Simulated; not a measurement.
## Molecular dynamics of C3H7NS

Input:

```yaml
crystal:
  periodic: [false, false, false]
  atoms:
    - { symbol: C, position_ang: [-1.137377, 0.440913, 0.71795] }
    - { symbol: C, position_ang: [0.153761, 0.114447, -0.074632] }
    - { symbol: "N", position_ang: [1.334934, 0.032551, 0.8406] }
    - { symbol: C, position_ang: [0.083828, -0.914844, -1.202682] }
    - { symbol: S, position_ang: [0.31757, 0.791088, -1.78498] }
    - { symbol: H, position_ang: [-1.29537, -0.315911, 1.502881] }
    - { symbol: H, position_ang: [-1.056743, 1.428579, 1.200064] }
    - { symbol: H, position_ang: [-2.009166, 0.448631, 0.047078] }
    - { symbol: H, position_ang: [2.188099, -0.072824, 0.220566] }
    - { symbol: H, position_ang: [1.453699, 1.001457, 1.255495] }
    - { symbol: H, position_ang: [-0.885987, -1.397518, -1.391499] }
    - { symbol: H, position_ang: [0.929851, -1.611767, -1.29674] }
magnetization:
  spin_polarized: true
basis:
  gaussian: { orbitals: STO-3G }
hamiltonian:
  xc: b3lyp
  dispersion: d4
md:
  timestep: 2.0
  n_steps: 120
  ensemble: nvt_nose_hoover
  temperature: 1000.0
  initial_velocities: maxwell_boltzmann
  seed: 285851
```

Launched with:

```bash
$ dft run input.yaml --threads 1 --pin off --max-ram 2048MiB --backend cpu --events-out ev --progress --plain --runs-dir out
```

It starts from a relaxed structure.

Output, in part (step lines, the closing report, with atoms numbered from 0):

```
md step     0: t =     0.00 fs  T =  1000.0 K  F+E_penalty+E_count = -15371.87712437 eV  E_kin = 1.292600 eV  conserved = -15370.58452438 eV  (25 SCF iters)
[... lines left out ...]
Total energy: -15370.86908411 eV, -564.8690200919 hartree
Atom 0 at    -1.116095     0.381473     0.721047 Å, force    -0.191308     0.793127    -0.579067 eV/Å
Atom 1 at     0.242250     0.242207    -0.078768 Å, force    -0.519067    -1.176706     0.526577 eV/Å
Atom 2 at     1.362700     0.415192     0.888899 Å, force     0.683053    -0.432117    -0.791933 eV/Å
Atom 3 at     0.177528    -1.013636    -1.049436 Å, force     5.983215     1.488755     0.157459 eV/Å
Atom 4 at     0.215051     0.625918    -1.884970 Å, force    -0.248947    -0.490762     0.428185 eV/Å
Atom 5 at    -1.840806    -0.414782     0.380533 Å, force     0.592231     0.826019     0.710714 eV/Å
Atom 6 at    -0.919093     0.361554     1.823684 Å, force    -0.243825    -0.339433    -0.796066 eV/Å
Atom 7 at    -1.544635     1.377844     0.469009 Å, force    -0.177694    -0.403699     0.291300 eV/Å
Atom 8 at     2.233093     0.195386     0.310644 Å, force     0.034922     0.580703     0.602025 eV/Å
Atom 9 at     1.441621     1.426631     1.242240 Å, force    -0.079823    -0.530114    -0.749929 eV/Å
Atom 10 at    -0.729892    -1.416359    -0.785387 Å, force    -2.930609    -2.370908    -0.448490 eV/Å
Atom 11 at     1.134442    -1.750337    -1.207448 Å, force    -2.902149     2.055137     0.649227 eV/Å
Dipole moment:     0.095170     0.148756    -0.006381 e Å
```

The steps, from the saved trajectory:

| time (fs) | T (K) | potential energy less start (eV) | conserved less start (meV/atom) |
| --- | --- | --- | --- |
| 0.0 | 1000 | 0.000 | 0.00 |
| 8.0 | 586 | 0.648 | 9.32 |
| 16.0 | 450 | 0.891 | 14.46 |
| 24.0 | 283 | 1.132 | 15.96 |
| 32.0 | 458 | 0.849 | 10.40 |
| 40.0 | 686 | 0.498 | 4.20 |
| 48.0 | 525 | 0.796 | 9.68 |
| 56.0 | 721 | 0.691 | 19.05 |
| 64.0 | 531 | 0.934 | 15.38 |
| 72.0 | 676 | 0.741 | 11.31 |
| 80.0 | 764 | 0.674 | 11.10 |
| 88.0 | 516 | 0.935 | 2.97 |
| 96.0 | 444 | 1.313 | 23.27 |
| 104.0 | 519 | 1.248 | 22.02 |
| 112.0 | 967 | 0.485 | 2.07 |
| 120.0 | 996 | 0.642 | 12.92 |
| 128.0 | 707 | 1.053 | 11.54 |
| 136.0 | 713 | 1.183 | 19.26 |
| 144.0 | 594 | 1.409 | 22.01 |
| 152.0 | 805 | 1.005 | 8.56 |
| 160.0 | 819 | 0.963 | 4.00 |
| 168.0 | 835 | 1.149 | 18.49 |
| 176.0 | 777 | 1.305 | 22.63 |
| 184.0 | 1017 | 1.003 | 20.20 |
| 192.0 | 1086 | 0.956 | 21.47 |
| 200.0 | 982 | 1.001 | 11.95 |
| 208.0 | 598 | 1.770 | 33.01 |
| 216.0 | 777 | 1.362 | 16.70 |
| 224.0 | 898 | 1.367 | 27.84 |
| 232.0 | 896 | 1.380 | 26.43 |
| 240.0 | 1143 | 1.008 | 19.37 |

All steps were run. The conserved energy wandered by up to 33.3 meV per atom (net 19.4 meV per atom), which is poor conservation. The mean temperature of the second half is 14 % below the set value. A step of 2 fs is long for free X–H stretches (periods near 10 fs) and can bias their spread and the temperature. A run of 0.24 ps of so small a system gives no equilibrium averages. Limits of this set-up: minimal basis.

The same pairs are bonded in the first frame and the last. Pairs count as bonded within 1.25 times the sum of covalent radii (0.12 Å more for H–H).

Last frame:

```xyz
12
Properties=species:S:1:pos:R:3
C -1.116 0.382 0.721
C 0.242 0.242 -0.079
N 1.363 0.415 0.889
C 0.177 -1.014 -1.049
S 0.215 0.626 -1.885
H -1.841 -0.415 0.381
H -0.919 0.362 1.824
H -1.545 1.378 0.469
H 2.233 0.195 0.311
H 1.442 1.427 1.242
H -0.730 -1.416 -0.785
H 1.134 -1.750 -1.207
```

Run time: 5.4 min on 1 CPU thread of a shared host.
